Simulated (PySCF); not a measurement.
Method: PySCF with PBE-D3(BJ)/def2-TZVP. Gas-phase values, no solvent. 

Reference species (SMILES): `CC=O` (neutral, multiplicity 1).

```yaml
dipole_moment: 2.70 D
```

Changed species: `N#CC(C)=O` (whole molecule; the reference has whole molecule).

Question: Predict the effect on the dipole moment.

Answer: the dipole moment rises by 0.77 D, to 3.47 D.
